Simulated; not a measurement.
# Molecular dynamics of AlH3OSi

The input (input.yaml):

```yaml
crystal:
  periodic: [false, false, false]
  atoms:
    - { symbol: O, position_ang: [-0.859091, -0.724083, -0.196636] }
    - { symbol: Al, position_ang: [0.794016, -1.110552, 0.293764] }
    - { symbol: Si, position_ang: [-0.22899, 0.89176, -0.139413] }
    - { symbol: H, position_ang: [1.496385, -2.490293, 0.586359] }
    - { symbol: H, position_ang: [-0.257463, 1.599554, -1.456462] }
    - { symbol: H, position_ang: [-0.902657, 1.769614, 0.866287] }
basis:
  gaussian: { orbitals: cc-pVDZ }
hamiltonian:
  xc: cam_b3lyp
  dispersion: d4
md:
  timestep: 0.5
  n_steps: 150
  ensemble: nve
  temperature: 500.0
  initial_velocities: maxwell_boltzmann
  seed: 985295
scf:
  lower_state_search: "off"
```

Run as:

```bash
$ dft run input.yaml --threads 1 --pin off --max-ram 2048MiB --backend cpu --events-out ev --progress --plain --runs-dir out
```

It starts from a relaxed structure.

Output, in part (step lines, the closing report, with atoms numbered from 0):

```
md step     0: t =     0.00 fs  T =   500.0 K  F+E_penalty+E_count = -16569.94920162 eV  E_kin = 0.258520 eV  conserved = -16569.69068162 eV  (14 SCF iters)
[... lines left out ...]
Total energy: -16569.87552349 eV, -608.9316940234 hartree
Atom 0 at    -0.862297    -0.702528    -0.197684 Å, force    -0.166292    -0.757672    -0.065578 eV/Å
Atom 1 at     0.795918    -1.106175     0.297343 Å, force    -0.458958     0.921119    -0.154827 eV/Å
Atom 2 at    -0.232575     0.876716    -0.137487 Å, force     0.435905     0.316917     0.004303 eV/Å
Atom 3 at     1.493718    -2.425401     0.481211 Å, force     0.454469    -1.019864     0.190191 eV/Å
Atom 4 at    -0.139180     1.531198    -1.468900 Å, force    -0.130527     0.227653    -0.077335 eV/Å
Atom 5 at    -0.918395     1.732954     0.851040 Å, force    -0.134597     0.311847     0.103245 eV/Å
Dipole moment:     0.374711    -0.040429     0.134154 e Å
```

The steps, from the saved trajectory:

```csv
time (fs),T (K),potential energy less start (eV),conserved less start (meV/atom)
0.0,500,0.000,0.00
2.5,311,0.099,0.13
5.0,221,0.145,0.16
7.5,318,0.094,0.02
10.0,156,0.179,0.13
12.5,57,0.230,0.18
15.0,233,0.139,0.09
17.5,344,0.081,0.03
20.0,199,0.157,0.16
22.5,244,0.133,0.10
25.0,320,0.093,0.03
27.5,155,0.179,0.15
30.0,125,0.195,0.15
32.5,279,0.115,0.10
35.0,390,0.057,0.04
37.5,289,0.110,0.15
40.0,332,0.087,0.09
42.5,374,0.065,0.05
45.0,213,0.149,0.12
47.5,100,0.208,0.17
50.0,204,0.154,0.11
52.5,300,0.104,0.02
55.0,150,0.182,0.17
57.5,228,0.141,0.10
60.0,347,0.079,0.03
62.5,186,0.163,0.14
65.0,113,0.201,0.18
67.5,293,0.108,0.08
70.0,347,0.080,0.03
72.5,191,0.161,0.20
75.0,358,0.074,0.05
```

The run went to its last step. The conserved energy stayed within 0.21 meV per atom of its start (net change 0.054 meV per atom), so the integration is sound. The temperature averaged 0.49 of the 500 K drawn at the start: a run that starts near a minimum puts about half its kinetic energy into the potential. A run of 0.075 ps of so small a system gives no equilibrium averages.

The same pairs are bonded in the first frame and the last. Pairs count as bonded within 1.25 times the sum of covalent radii (0.12 Å more for H–H).

Last frame:

```xyz
6
Properties=species:S:1:pos:R:3
O -0.862 -0.703 -0.198
Al 0.796 -1.106 0.297
Si -0.233 0.877 -0.138
H 1.494 -2.425 0.481
H -0.139 1.531 -1.469
H -0.918 1.733 0.851
```

Run time: 4.4 min on 1 thread of Arm Neoverse V1, with other jobs on the host, peak memory 0.12 GiB.
